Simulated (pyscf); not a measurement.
PH₃ + water (H₂O) → HO–PH₂ + hydrogen (H₂), a four-centre exchange (singlet surface; H–P, H–O broken, O–P, H–H formed). PySCF, gas phase, ωB97X-D3(BJ)/def2-SVP geometries. Energies in eV from the separated reactants.

Small-basis levels: PySCF, no dispersion term, spherical d functions. AM1 to PM7: differences of heats of formation from MOPAC, which are fitted to 298 K values and so differ in kind from electronic energies by zero-point and thermal terms. Cost: rough CPU time at the saddle relative to B3LYP/6-31G*, from one job on a shared machine.

| level | barrier | reaction energy | cost |
|---|---|---|---|
| HF/STO-3G | 4.79 | +0.51 | 0.06 |
| MP2/6-31G* | 3.31 | +0.24 | 0.1 |
| SVWN5/6-31G* | 2.03 | +0.32 | 0.8 |
| PBE/6-31G* | 2.49 | +0.32 | 1 |
| B3LYP/STO-3G | (withheld) | +0.16 | 0.7 |
| B3LYP/LANL2DZ | 3.10 | +0.81 | 0.8 |
| M06-2X/6-31G* | (withheld) | +0.29 | 2 |
| AM1 | 3.22 | -0.35 | – |
| PM6 | 2.70 | -0.93 | – |
| ωB97M-D3(BJ)/def2-TZVP | (withheld) | +0.35 | – |

Q: What belongs in the gaps?

A: 
- B3LYP/STO-3G, barrier: 2.79
- M06-2X/6-31G*, barrier: 2.94
- ωB97M-D3(BJ)/def2-TZVP, barrier: 2.92

Against the last row the barrier runs from -0.89 (SVWN5/6-31G*) to +1.87 eV (HF/STO-3G). ωB97M-D3(BJ)/def2-TZVP has limits of its own. The same reactants can also swap hydrogen atoms between P and O over a lower saddle, which gives PH₃ + H₂O back (barrier +2.45 eV at ωB97M-D3(BJ)/def2-TZVP, against +2.92 eV here). One saddle was located; it need not be the lowest between these sides.
